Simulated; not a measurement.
Related cells compared by their volume per atom.

Cell A: CsC20 (Fm-3), 63 atoms in the cell; this is a structure built by hand that this text hasn't matched to a measured one, k-point mesh 4×4×4 on the run's own vectors.
```
CsC20
1.0
   10.71118     0.00000     0.00000
    5.35559     9.27615     0.00000
    5.35559     3.09205     8.74564
C Cs
60 3
Direct
  0.27643   0.02881   0.06666
  0.21756   0.18356   0.97103
  0.37215   0.02897   0.81644
  0.27737   0.18405   0.81595
  0.37190   0.93334   0.97119
  0.18356   0.97103   0.21756
  0.02881   0.06666   0.27643
  0.02897   0.81644   0.37215
  0.18405   0.81595   0.27737
  0.93334   0.97119   0.37190
  0.06666   0.27643   0.02881
  0.97103   0.21756   0.18356
  0.81644   0.37215   0.02897
  0.97119   0.37190   0.93334
  0.81595   0.27737   0.18405
  0.97119   0.72357   0.37190
  0.06666   0.62810   0.27643
  0.81644   0.78244   0.37215
  0.81595   0.72263   0.27737
  0.97103   0.62785   0.21756
  0.72357   0.37190   0.97119
  0.78244   0.37215   0.81644
  0.62810   0.27643   0.06666
  0.62785   0.21756   0.97103
  0.72263   0.27737   0.81595
  0.37190   0.97119   0.72357
  0.27643   0.06666   0.62810
  0.37215   0.81644   0.78244
  0.21756   0.97103   0.62785
  0.27737   0.81595   0.72263
  0.18405   0.27737   0.72263
  0.02897   0.37215   0.78244
  0.93334   0.37190   0.72357
  0.18356   0.21756   0.62785
  0.02881   0.27643   0.62810
  0.37215   0.78244   0.02897
  0.27737   0.72263   0.18405
  0.21756   0.62785   0.18356
  0.37190   0.72357   0.93334
  0.27643   0.62810   0.02881
  0.78244   0.02897   0.37215
  0.72263   0.18405   0.27737
  0.72357   0.93334   0.37190
  0.62785   0.18356   0.21756
  0.62810   0.02881   0.27643
  0.72263   0.81595   0.18405
  0.62810   0.06666   0.02881
  0.62785   0.97103   0.18356
  0.72357   0.97119   0.93334
  0.78244   0.81644   0.02897
  0.81595   0.18405   0.72263
  0.06666   0.02881   0.62810
  0.97103   0.18356   0.62785
  0.81644   0.02897   0.78244
  0.97119   0.93334   0.72357
  0.02881   0.62810   0.06666
  0.18405   0.72263   0.81595
  0.18356   0.62785   0.97103
  0.93334   0.72357   0.97119
  0.02897   0.78244   0.81644
  0.50000   0.50000   0.50000
  0.25000   0.25000   0.25000
  0.75000   0.75000   0.75000
```

Cell B: CsC20 (Pm-3n), 126 atoms in the cell; this is a structure built by hand that this text hasn't matched to a measured one, k-point mesh 3×3×3 on the run's own vectors.
```yaml
crystal:
  lattice:
    - [12.08418, 0.00000, 0.00000]
    - [0.00000, 12.08418, 0.00000]
    - [0.00000, 0.00000, 12.08418]
  atoms:
    - { symbol: C, position: [0.05993, 0.21518, 0.19137] }
    - { symbol: C, position: [0.09698, 0.11837, 0.25147] }
    - { symbol: C, position: [0.90302, 0.11837, 0.25147] }
    - { symbol: C, position: [0.00000, 0.05850, 0.28851] }
    - { symbol: C, position: [0.94007, 0.21518, 0.19137] }
    - { symbol: C, position: [0.11837, 0.25147, 0.09698] }
    - { symbol: C, position: [0.21518, 0.19137, 0.05993] }
    - { symbol: C, position: [0.11837, 0.25147, 0.90302] }
    - { symbol: C, position: [0.05850, 0.28851, 0.00000] }
    - { symbol: C, position: [0.21518, 0.19137, 0.94007] }
    - { symbol: C, position: [0.19137, 0.05993, 0.21518] }
    - { symbol: C, position: [0.25147, 0.09698, 0.11837] }
    - { symbol: C, position: [0.25147, 0.90302, 0.11837] }
    - { symbol: C, position: [0.19137, 0.94007, 0.21518] }
    - { symbol: C, position: [0.28851, 0.00000, 0.05850] }
    - { symbol: C, position: [0.05993, 0.21518, 0.80863] }
    - { symbol: C, position: [0.94007, 0.21518, 0.80863] }
    - { symbol: C, position: [0.09698, 0.11837, 0.74853] }
    - { symbol: C, position: [0.00000, 0.05850, 0.71149] }
    - { symbol: C, position: [0.90302, 0.11837, 0.74853] }
    - { symbol: C, position: [0.21518, 0.80863, 0.05993] }
    - { symbol: C, position: [0.11837, 0.74853, 0.09698] }
    - { symbol: C, position: [0.21518, 0.80863, 0.94007] }
    - { symbol: C, position: [0.11837, 0.74853, 0.90302] }
    - { symbol: C, position: [0.05850, 0.71149, 0.00000] }
    - { symbol: C, position: [0.80863, 0.05993, 0.21518] }
    - { symbol: C, position: [0.80863, 0.94007, 0.21518] }
    - { symbol: C, position: [0.74853, 0.09698, 0.11837] }
    - { symbol: C, position: [0.74853, 0.90302, 0.11837] }
    - { symbol: C, position: [0.71149, 0.00000, 0.05850] }
    - { symbol: C, position: [0.00000, 0.94150, 0.28851] }
    - { symbol: C, position: [0.09698, 0.88163, 0.25147] }
    - { symbol: C, position: [0.05993, 0.78482, 0.19137] }
    - { symbol: C, position: [0.90302, 0.88163, 0.25147] }
    - { symbol: C, position: [0.94007, 0.78482, 0.19137] }
    - { symbol: C, position: [0.88163, 0.25147, 0.09698] }
    - { symbol: C, position: [0.94150, 0.28851, 0.00000] }
    - { symbol: C, position: [0.88163, 0.25147, 0.90302] }
    - { symbol: C, position: [0.78482, 0.19137, 0.05993] }
    - { symbol: C, position: [0.78482, 0.19137, 0.94007] }
    - { symbol: C, position: [0.25147, 0.09698, 0.88163] }
    - { symbol: C, position: [0.28851, 0.00000, 0.94150] }
    - { symbol: C, position: [0.19137, 0.05993, 0.78482] }
    - { symbol: C, position: [0.25147, 0.90302, 0.88163] }
    - { symbol: C, position: [0.19137, 0.94007, 0.78482] }
    - { symbol: C, position: [0.00000, 0.94150, 0.71149] }
    - { symbol: C, position: [0.05993, 0.78482, 0.80863] }
    - { symbol: C, position: [0.09698, 0.88163, 0.74853] }
    - { symbol: C, position: [0.94007, 0.78482, 0.80863] }
    - { symbol: C, position: [0.90302, 0.88163, 0.74853] }
    - { symbol: C, position: [0.94150, 0.71149, 0.00000] }
    - { symbol: C, position: [0.78482, 0.80863, 0.05993] }
    - { symbol: C, position: [0.88163, 0.74853, 0.09698] }
    - { symbol: C, position: [0.88163, 0.74853, 0.90302] }
    - { symbol: C, position: [0.78482, 0.80863, 0.94007] }
    - { symbol: C, position: [0.80863, 0.05993, 0.78482] }
    - { symbol: C, position: [0.71149, 0.00000, 0.94150] }
    - { symbol: C, position: [0.74853, 0.09698, 0.88163] }
    - { symbol: C, position: [0.80863, 0.94007, 0.78482] }
    - { symbol: C, position: [0.74853, 0.90302, 0.88163] }
    - { symbol: C, position: [0.28482, 0.55993, 0.69137] }
    - { symbol: C, position: [0.38163, 0.59698, 0.75147] }
    - { symbol: C, position: [0.38163, 0.40302, 0.75147] }
    - { symbol: C, position: [0.44150, 0.50000, 0.78851] }
    - { symbol: C, position: [0.28482, 0.44007, 0.69137] }
    - { symbol: C, position: [0.24853, 0.61837, 0.59698] }
    - { symbol: C, position: [0.30863, 0.71518, 0.55993] }
    - { symbol: C, position: [0.24853, 0.61837, 0.40302] }
    - { symbol: C, position: [0.21149, 0.55850, 0.50000] }
    - { symbol: C, position: [0.30863, 0.71518, 0.44007] }
    - { symbol: C, position: [0.44007, 0.69137, 0.71518] }
    - { symbol: C, position: [0.40302, 0.75147, 0.61837] }
    - { symbol: C, position: [0.59698, 0.75147, 0.61837] }
    - { symbol: C, position: [0.55993, 0.69137, 0.71518] }
    - { symbol: C, position: [0.50000, 0.78851, 0.55850] }
    - { symbol: C, position: [0.28482, 0.55993, 0.30863] }
    - { symbol: C, position: [0.28482, 0.44007, 0.30863] }
    - { symbol: C, position: [0.38163, 0.59698, 0.24853] }
    - { symbol: C, position: [0.44150, 0.50000, 0.21149] }
    - { symbol: C, position: [0.38163, 0.40302, 0.24853] }
    - { symbol: C, position: [0.69137, 0.71518, 0.55993] }
    - { symbol: C, position: [0.75147, 0.61837, 0.59698] }
    - { symbol: C, position: [0.69137, 0.71518, 0.44007] }
    - { symbol: C, position: [0.75147, 0.61837, 0.40302] }
    - { symbol: C, position: [0.78851, 0.55850, 0.50000] }
    - { symbol: C, position: [0.44007, 0.30863, 0.71518] }
    - { symbol: C, position: [0.55993, 0.30863, 0.71518] }
    - { symbol: C, position: [0.40302, 0.24853, 0.61837] }
    - { symbol: C, position: [0.59698, 0.24853, 0.61837] }
    - { symbol: C, position: [0.50000, 0.21149, 0.55850] }
    - { symbol: C, position: [0.55850, 0.50000, 0.78851] }
    - { symbol: C, position: [0.61837, 0.59698, 0.75147] }
    - { symbol: C, position: [0.71518, 0.55993, 0.69137] }
    - { symbol: C, position: [0.61837, 0.40302, 0.75147] }
    - { symbol: C, position: [0.71518, 0.44007, 0.69137] }
    - { symbol: C, position: [0.24853, 0.38163, 0.59698] }
    - { symbol: C, position: [0.21149, 0.44150, 0.50000] }
    - { symbol: C, position: [0.24853, 0.38163, 0.40302] }
    - { symbol: C, position: [0.30863, 0.28482, 0.55993] }
    - { symbol: C, position: [0.30863, 0.28482, 0.44007] }
    - { symbol: C, position: [0.40302, 0.75147, 0.38163] }
    - { symbol: C, position: [0.50000, 0.78851, 0.44150] }
    - { symbol: C, position: [0.44007, 0.69137, 0.28482] }
    - { symbol: C, position: [0.59698, 0.75147, 0.38163] }
    - { symbol: C, position: [0.55993, 0.69137, 0.28482] }
    - { symbol: C, position: [0.55850, 0.50000, 0.21149] }
    - { symbol: C, position: [0.71518, 0.55993, 0.30863] }
    - { symbol: C, position: [0.61837, 0.59698, 0.24853] }
    - { symbol: C, position: [0.71518, 0.44007, 0.30863] }
    - { symbol: C, position: [0.61837, 0.40302, 0.24853] }
    - { symbol: C, position: [0.78851, 0.44150, 0.50000] }
    - { symbol: C, position: [0.69137, 0.28482, 0.55993] }
    - { symbol: C, position: [0.75147, 0.38163, 0.59698] }
    - { symbol: C, position: [0.75147, 0.38163, 0.40302] }
    - { symbol: C, position: [0.69137, 0.28482, 0.44007] }
    - { symbol: C, position: [0.44007, 0.30863, 0.28482] }
    - { symbol: C, position: [0.50000, 0.21149, 0.44150] }
    - { symbol: C, position: [0.40302, 0.24853, 0.38163] }
    - { symbol: C, position: [0.55993, 0.30863, 0.28482] }
    - { symbol: C, position: [0.59698, 0.24853, 0.38163] }
    - { symbol: Cs, position: [0.25000, 0.00000, 0.50000] }
    - { symbol: Cs, position: [0.75000, 0.00000, 0.50000] }
    - { symbol: Cs, position: [0.50000, 0.25000, 0.00000] }
    - { symbol: Cs, position: [0.50000, 0.75000, 0.00000] }
    - { symbol: Cs, position: [0.00000, 0.50000, 0.25000] }
    - { symbol: Cs, position: [0.00000, 0.50000, 0.75000] }
```

Computed with an electronic-structure code (plane waves, PAW), the program's default PAW set. Both cells are the fulleride Cs₃C₆₀, relaxed without a dispersion correction. They were run without spin polarisation and come out metallic, whereas real Cs₃C₆₀ is a magnetic Mott insulator at ambient pressure. Each column's cells are at rest at that level. Cells are local rest points, mostly with their start's symmetry. Larger cells are relaxed from a start prepared with the learned potential CHGNet, on a coarser mesh till forces fall under 0.03 eV/Å, which some starts already meet. The meshes named are those of the closing points.

Values (Å³):

| cell | PBE |
|---|---|
| A | 13.79 |
| B | 14.00 |

With PBE the value of B exceeds that of A by 0.21 Å³.

The program is a code for electronic structure.
